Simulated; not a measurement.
Chalcopyrite AgAlS2 was calculated with HSE06+SOC (PAW).

Input:

Input:
```yaml
crystal:
  lattice:
    - [-2.86, 2.86, 5.065]
    - [2.86, -2.86, 5.065]
    - [2.86, 2.86, -5.065]
  atoms:
    - { symbol: Al, position: [0.5, 0.5, 0.0] }
    - { symbol: Al, position: [0.25, 0.75, 0.5] }
    - { symbol: Ag, position: [0.0, 0.0, 0.0] }
    - { symbol: Ag, position: [0.75, 0.25, 0.5] }
    - { symbol: S, position: [0.875, 0.8372152116, 0.4622152116] }
    - { symbol: S, position: [0.1627847884, 0.625, 0.0377847884] }
    - { symbol: S, position: [0.375, 0.4127847884, 0.5377847884] }
    - { symbol: S, position: [0.5872152116, 0.125, 0.9622152116] }
basis:
  ecutwfc: 460
  ecutrho_ratio: 4
  xc_grid: 2
kpoints:
  mp_grid: { grid: [6, 6, 6] }
  band_path: { path: [[0, 0, 0], [-0.005208, 0.005208, -0.005208]], npoints: 1 }
hamiltonian:
  xc: hse06
  dispersion: none
  pseudopotentials: { kind: paw }
scf:
  occupations: { method: fermi_dirac, width: 0.01 }
  convergence: { dr2_threshold: 0.0000000008 }
output:
  forces: true
  stress: true
  eigenvalues: true
  write_bands: true
magnetization:
  noncollinear: true
  spin_orbit: true
```

Output (set-up and result lines):

```
WARN output.stress: scf.exx.energy_threshold = 1e-6 eV is looser than the 8e-8 eV advised for a stress under a hybrid functional (1e-8 eV for each atom of the …
Crystal: 8 atoms, lattice volume = 165.719 Å³
Basis set: ecut = 460 eV, 3705 PW (Γ), exchange–correlation on 96×96×96 points (8 copies of the dense FFT grid, shifted against one another)
Bands: 84, of which v1, the nominal top of the filled ones, is band 68 counted from 1 (67 counted from 0)
Symmetry: 8 space group operations + 8 with time reversal
k-points: 30 of 216 (time reversal used)
Initial density: superposition of atomic densities (chi_scale 0.1, normalization cell, long waves kept (reshape's long-wave potential 0.02 eV rms))
Crystal: 8 atoms, lattice volume = 165.719 Å³
Initial density: handed on by an earlier stage of this run
Crystal: 8 atoms, lattice volume = 165.719 Å³
SCF 3 converged in 6 iterations: F = -19878.442786 eV  dr2 = 4.05e-11
Free energy (F): -19878.442787 eV
Internal energy: -19878.442787 eV  (E = F + TS)
E sigma→0 (E₀):  -19878.442787 eV
Fermi energy:    7.607151 eV
--- Forces (eV/Å), atoms counted from 1 ---
  atom   1  Al     0.00000000    -0.00000000    -0.00000000
  atom   2  Al     0.00000000     0.00000000    -0.00000000
  atom   3  Ag     0.00000000     0.00000000     0.00000000
  atom   4  Ag     0.00000000    -0.00000000     0.00000000
  atom   5  S     -0.42529083    -0.00000000     0.00000000
  atom   6  S      0.00000000     0.42529083     0.00000000
  atom   7  S      0.42529083     0.00000000    -0.00000000
  atom   8  S      0.00000000    -0.42529083     0.00000000
--- Stress (GPa, compression-positive) ---
        1.486757       0.000000       0.000000
        0.000000       1.486757      -0.000000
        0.000000       0.000000       2.119089
  P = ⅓ Tr σ = 1.6975 GPa (16.975 kbar)
```

The PAW data were made under PBE.

Note: cell and atoms aren't relaxed at this level (largest force component 0.43 eV/Å, pressure 1.7 GPa).
